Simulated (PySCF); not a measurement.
Telling isomers of C4H4O2 apart by NMR

Computational details: spin–spin couplings from B3LYP/pcJ-1 (spin–dipole term left out of most H,H and C,H couplings), geometry from PBE0-D3(BJ)/def2-SVP, GIAO PBE0/pcSseg-1 shieldings, in PySCF (isolated molecule, relativity neglected, one computed conformer, fast rotation and ring inversion assumed for equivalent nuclei).

Chemical shifts δ = σref − σ; TMS for 1H and 13C, all at this level. Multiplet labels drop J under 1 Hz and among equivalent protons, and merge close values. Unscaled 3J(H,H) run several per cent high. Acid and N–H amide carbonyl carbons lie up to 10 ppm further downfield in solution (hydrogen bonding). Shifts are as computed. Against solution values, carbons near 30 ppm lie about +2 ppm off and those near 130 ppm about +5 ppm. Of 1211 compounds with measured shifts, 218 miss one by over three times the rms of a fit or turn the order of signals round; such compounds aren't used in these exercises. OH and NH positions are gas-phase values without hydrogen bonding to other molecules.

(1) Tabulate the signals of `C#CC(=O)OC`, `O=C1C=CCO1`, `C#CCC(=O)O` and their relative energies.

(2) What is the quickest way to tell O=C1C=CCO1 from C#CCC(=O)O?

(3) What is the quickest way to tell C#CC(=O)OC from C#CCC(=O)O?

(4) What is the quickest way to tell C#CC(=O)OC from O=C1C=CCO1?

## Answers

(1) 
```json
{"SMILES": "C#CC(=O)OC", "carbon types": "2×C 1×CH 1×CH3", "δC": "156.9, 80.5, 77.8, 52.5", "δH": "3.67 (s, 3H), 2.56 (s, 1H)", "E rel. (kcal/mol)": "43.1"}
{"SMILES": "O=C1C=CCO1", "carbon types": "1×C 2×CH 1×CH2", "δC": "173.0, 159.6, 130.9, 72.0", "δH": "7.48 (dt, 1H), 6.18 (dt, 1H), 4.74 (dd, 2H)", "E rel. (kcal/mol)": "0.0"}
{"SMILES": "C#CCC(=O)O", "carbon types": "2×C 1×CH 1×CH2", "δC": "171.0, 78.8, 78.3, 26.3", "δH": "5.83 (br s, 1H), 3.14 (d, 2H), 2.10 (t, 1H)", "E rel. (kcal/mol)": "29.7"}
```

Energies are electronic energies at PBE0/pcSseg-1 on these geometries, without zero-point or thermal terms, each for the one conformer computed, which needn't be the lowest.

(2) Both give the same number of carbon signals, but DEPT or the intensities differ. The first has a β carbon of a C=C–C=O unit (CH) at 159.6 ppm, the second an alkyne carbon (C) at 78.3 ppm. Their most deshielded carbons lie at 173.0 and 171.0 ppm. In the proton spectra the most deshielded non-exchanging signals are 7.48 (dt, J = 6.5, 2.4 Hz, 1H) and 3.14 (d, J = 4.3 Hz, 2H).

(3) Both give the same number of carbon signals, but DEPT or the intensities differ. The first has a methyl carbon bonded to O (CH3) at 52.5 ppm, the second an sp3 CH2 α to a carbonyl at 26.3 ppm. Their most deshielded carbons lie at 156.9 and 171.0 ppm. In the proton spectra the most deshielded non-exchanging signals are 3.67 (s, 3H) and 3.14 (d, J = 4.3 Hz, 2H).

(4) Both give the same number of carbon signals, but DEPT or the intensities differ. The first has an alkyne carbon (C) at 77.8 ppm, the second a β carbon of a C=C–C=O unit (CH) at 159.6 ppm. Their most deshielded carbons lie at 156.9 and 173.0 ppm. In the proton spectra the most deshielded non-exchanging signals are 3.67 (s, 3H) and 7.48 (dt, J = 6.5, 2.4 Hz, 1H).

Wall times with 10 atoms in the input: PBE0/pcSseg-1 NMR shielding (3 runs), 4.3 to 8.9 s each; B3LYP/pcJ-1 indirect spin-spin coupling (3 runs), 7 to 18 s each. They ran on one thread (processor not recorded). The times give a sense of scale, and aren't a controlled comparison.
